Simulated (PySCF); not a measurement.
## Highest orbital energy against ionisation energy along the halogens

Calculated with PySCF 2.14, no spin-orbit coupling. Each cell gives −ε(HOMO) / ΔSCF in eV; NIST values include spin-orbit coupling, (s) semi-empirical, (t) theoretical.

```tsv
species	UHF	LDA	PBE	PBE0	r2SCAN	NIST (lowest levels)
F (aug-cc-pV5Z, non-relativistic)	18.500 / 15.651	10.365 / 17.957	10.307 / 17.653	12.567 / 17.442	10.789 / 17.536	17.423
Cl (aug-cc-pV(5+d)Z, non-relativistic)	13.087 / 11.764	8.208 / 13.202	8.135 / 12.969	9.604 / 12.953	8.457 / 12.994	12.968
Br (aug-cc-pV5Z-PP with ECP10MDF, ECP)	11.776 / 10.707	7.532 / 12.027	7.412 / 11.751	8.728 / 11.763	7.739 / 11.826	11.814
I (aug-cc-pV5Z-PP with ECP28MDF, ECP)	10.411 / 9.536	6.865 / 10.788	6.720 / 10.500	7.867 / 10.523	6.994 / 10.527	10.451
At (aug-cc-pV5Z-PP with ECP60MDF, ECP)	9.778 / 8.972	6.528 / 10.258	6.353 / 9.949	7.426 / 9.960	6.601 / 9.922	9.318
```

Question: How far is −ε(HOMO) from ΔSCF on average for each method, and why?

Answer: UHF 1.38 eV; LDA -4.95 eV; PBE -4.78 eV; PBE0 -3.29 eV; r2SCAN -4.45 eV. Hartree-Fock orbital energies lack relaxation and so exceed the ΔSCF value; semilocal functionals have convex E(N) from self-interaction, so their HOMO lies far too high; exact exchange moves hybrids part of the way back.

Run times: 5 of the runs behind this (PySCF) took 1.8 to 6.3 s of wall time each (median 3.2 s), on 2 threads of Arm Neoverse V2. The hosts were shared, so the times are rough. Work shared with other runs, such as the integrals, isn't counted.
